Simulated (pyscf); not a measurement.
HO–SiH₂–AsH₂ + H₂ -> AsH₃ + HO–SiH₃ (four-centre exchange; singlet surface; As–Si, H–H broken, As–H, H–Si formed). Single points on ωB97X-D3(BJ)/def2-SVP structures (PySCF, gas phase). Energies in kcal/mol from the separated reactants.

```
level                   barrier  reaction energy
----------------------  -------  ---------------
PBE/def2-TZVP               ___             +2.7
r²SCAN/def2-TZVP           55.0             +2.8
B3LYP-D3(BJ)/def2-TZVP     58.4             +1.8
PBE0-D3(BJ)/def2-TZVP      55.2             +3.0
M06-2X/def2-TZVP            ___              ___
HF/def2-TZVP               81.2             -5.1
```

Problem. Some entries are withheld; supply them.

Solution. 
- PBE/def2-TZVP, barrier: 50.8
- M06-2X/def2-TZVP, barrier: 62.2
- M06-2X/def2-TZVP, reaction energy: +2.5

The functionals in the table span 11.4 kcal/mol in this barrier, from PBE to M06-2X. On the product side the descent ends in a complex (not fully relaxed), 4.0 kcal/mol under the separated species and 61.6 kcal/mol under the saddle at ωB97X-D3(BJ)/def2-TZVP. The same reactants have a lower exit, to H₃Si–AsH₂ + H₂O (barrier +50.9 kcal/mol at ωB97M-D3(BJ)/def2-TZVP, against +61.1 kcal/mol here). One saddle was located; it need not be the lowest between these sides. Elements up to Kr have no core potential and no relativistic terms here.
